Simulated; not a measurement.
# BeBH+ (doublet): wave-function methods side by side, cc-pVTZ

The task here is to estimate one member of a computed series from the others.

The runs use an electronic-structure code, Gaussian basis; cc-pVTZ, core rule «outside noble gas», up to 2 orbitals frozen.

Plan: UHF; CCSD(T) on ROHF; CCSD(T) on UHF; BCCD(T) on ROHF; CCSDT(Q) on ROHF; CCSDT(Q) on UHF.

37 further runs of the same task are left out: 14 for a known fault of the program, 1 for a mislabelled method, 9 that didn't finish, 13 set aside as unsound or not needed.

**The system**

The geometry is a PBE0/def2-TZVP stationary point (not a proven minimum) of the parent state, kept for this charge and spin.

3 atoms, charge 1, spin multiplicity 2.

Atoms are counted from 1 here; the program's logs count them from 0.

Bond lengths: B1–Be2 1.813 Å, B1–H3 1.189 Å. Angles: Be2–B1–H3 180.0°.

The first run:

File in.yaml:

```yaml
crystal:
  periodic: [false, false, false]
  atoms:
    - {symbol: B, position_ang: [0.000000, 0.000000, 0.207806]}
    - {symbol: Be, position_ang: [0.000000, 0.000000, -1.605007]}
    - {symbol: H, position_ang: [0.000000, 0.000000, 1.397201]}
basis:
  gaussian: {orbitals: cc-pVTZ}
total_charge: 1
magnetization: {spin_polarized: true, initial_magnetization: 1}
hamiltonian: {xc: hf}
output: {orbitals: {seedname: orbitals}}
```

Run with:

```
$ dft run in.yaml --threads 1 --pin off --events-out ev --progress --plain --max-ram 2393MiB
```

Steps of the session up to this table: UHF; CCSD(T) on ROHF; CCSD(T) on UHF; BCCD(T) on ROHF; CCSDT(Q) on ROHF; CCSDT(Q) on UHF.

One of the session's tables, all rows but one given; the rest of the session is left out.

| method | from UCCSDT(Q) (kJ/mol) |
| --- | --- |
| RMP2 | +65.4 |
| UMP2 | +66.2 |
| RCCSD | ? |
| UCCSD | +10.7 |
| RCCSD(T) | +2.4 |
| UCCSD(T) | +2.4 |
| BCCD(T) | +2.4 |
| RCCSDT | +0.3 |
| UCCSDT | +0.2 |
| RCCSDT(Q) | 0.0 |
| UCCSDT(Q) | 0 |

**Question.** Estimate the row for RCCSD.

The run gave: from UCCSDT(Q) (kJ/mol): +10.9. In the column «from UCCSDT(Q) (kJ/mol)» it lies between UCCSD (+10.7) and RMP2 (+65.4).

Among the levels timed on like hardware and quicker than the yardstick, those that no quicker one beats, quickest first: BCCD(T) (14 s, +2.4 kJ/mol); RCCSD(T) (26 s, +2.4 kJ/mol); UCCSD(T) (75 s, +2.4 kJ/mol); RCCSDT(Q) (87 s, 0.0 kJ/mol).

Left out of the table: ROHF, UHF (another determinant or state than the rows shown).

Caveats from the session: Restricted and unrestricted rows rest on different reference determinants; where their highest levels disagree by more than a few hundredths of an eV, they describe different states and don't form one ladder.

Run times: 6 timed runs behind this (inputs of 3 atoms) took 1.4 to 88 s of wall time each (median 51 s), on one thread of Intel Xeon at 2.7 GHz. For example: BCCD(T)/cc-pVTZ, 14 s; CCSD(T)/cc-pVTZ (2 runs), 26 to 75 s each; CCSDT(Q)/cc-pVTZ (2 runs), 87 to 88 s each. The times give a sense of scale, and aren't a controlled comparison. The hosts were shared, and the program was a development build.
